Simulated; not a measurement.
Antifluorite Mg2Ge was calculated with r²SCAN (PAW).

Numerical settings: plane-wave cutoff 600 eV, 10×10×10 k mesh, scalar-relativistic PAW data made under PBE.

The cell has the measured lattice: a = b = c = 6.3849 Å, α = β = γ = 90.00°.

### Question
Give the computed elastic constant C11, elastic constant C44, Voigt–Reuss–Hill bulk modulus and elastic constant C12.

### Answer

- elastic constant C11 = 121 GPa
- elastic constant C44 = 47.3 GPa
- Voigt–Reuss–Hill bulk modulus = 53.8 GPa
- elastic constant C12 = 20.0 GPa

Note: the cell isn't this level's own, so it is under some stress, which shifts stiffness and frequencies.

Elastic constants are with the ions relaxed.

The result took about 6 core-minutes (a rough figure).
